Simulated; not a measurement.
Compare A (`C1CCOCC1`) with its isomer B (`C=COC(C)C`).

Program: an electronic-structure code. Geometries: PBE0-D4/def2-TZVP. ΔE: electronic, gas phase. CCSD(T)/CBS adds triple-zeta CCSD(T) − MP2 to the extrapolated MP2 energy (def2 sets, frozen cores). Functionals use def2-TZVPP. B3LYP here is the variant with VWN-RPA as its local correlation; programs differ in this. Each species was taken in one conformer, which may not be the lowest.

Question: Which is lower in electronic energy at CCSD(T)/CBS, and by how much? (An estimate is asked.)

Answer: Computed: A, by 13.7 kcal/mol.

Question: Give E(B) − E(A) in kcal/mol with HF/def2-TZVPP, r2SCAN-D4, B3LYP, CCSD(T)/def2-TZVPP, ωB97M-V, CCSD/def2-TZVPP, PBE0-D4. (Best estimate.)

Answer: the program gave: HF/def2-TZVPP 12.6, r2SCAN-D4 12.7, B3LYP 9.7, CCSD(T)/def2-TZVPP 14.0, ωB97M-V 14.0, CCSD/def2-TZVPP 14.8, PBE0-D4 16.2. None reverses the order clearly.

Largest T1 diagnostic: 0.012.

The D4 term adds +1.0 kcal/mol with B3LYP and +0.4 kcal/mol with PBE0; it sums over pairs of atoms, weighted by their polarisabilities, and B3LYP, whose exchange is more repulsive, gets the larger term. In def2-TZVPP, CCSD(T) changes the Hartree–Fock value by +1.4 kcal/mol (the triples alone add −0.8 kcal/mol) and MP2 changes it by +2.7 kcal/mol.

Wall times of runs on species here (16 atoms): B97M-V/def2-TZVPP single point, 2.9 s; PBE0-D4/def2-TZVPP single point (2 runs), 2.1 to 15 s each; PBE0-D4/def2-TZVP relaxation (2 runs), 9 to 15 s each; PBE0-D4/def2-TZVP vibrational analysis, 2.5 min. They ran on one NVIDIA H100 GPU, with 2 threads of AMD EPYC 7R13. The hosts and some GPUs were shared, and the program was a development build.
